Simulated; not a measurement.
A calculation on Ge (I4₁/amd, No. 141, 2 atoms in the cell; start mp-1061054; high-pressure phase) returned lattice constant a 5.129 Å, lattice parameter c 2.806 Å, equilibrium volume per atom 18.45 Å³/atom, cohesive energy 3.74 eV/atom.

### Question
Which level of theory produced these numbers?
A. LDA
B. PBE
C. r²SCAN+rVV10
D. PBEsol

### Answer
C, r²SCAN+rVV10

The others give: PBE 5.201 Å, 2.854 Å, 19.29 Å³/atom, 3.50 eV/atom; PBEsol 5.126 Å, 2.794 Å, 18.35 Å³/atom, 3.99 eV/atom; LDA 5.086 Å, 2.771 Å, 17.92 Å³/atom, 4.41 eV/atom.

Unless a cell is named, each level is at its own relaxed cell (LDA 17.92, PBE 19.30, PBEsol 18.35, r²SCAN+rVV10 18.45 Å³/atom).

Caveats: the relaxation could not lower the start's symmetry, so the cell can be a saddle point above a distorted one (PBE, PBEsol, LDA, r²SCAN+rVV10). The program's density-functional and Hartree–Fock values are scalar-relativistic unless marked +SOC, with PAW data made under PBE.

A start named mp-… is a Materials Project structure, which need not be a measured phase.
